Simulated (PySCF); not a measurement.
PySCF input:

```python
from pyscf import gto, scf, dft

mol = gto.M(
    atom='''
    C    -0.00000000   -0.00000000   -0.16250200
    H     0.00000000    0.00000000    0.97501202
    ''',
    basis='def2-tzvpd',
    charge=1,
    spin=0,
    verbose=4,
)

mf = dft.RKS(mol, xc='pw6b95').density_fit(auxbasis='def2-universal-jkfit')
mf.grids.level = 3
mf.conv_tol = 1e-9
mf.max_cycle = 100
mf.max_memory = 1500
mf.kernel()
if not mf.converged:
    mf = mf.newton()
    mf.kernel(mf.make_rdm1())
mf.analyze()
```

Task: Which total energy does the run end on?

Result: -38.14103 Eh (PW6B95/def2-TZVPD).
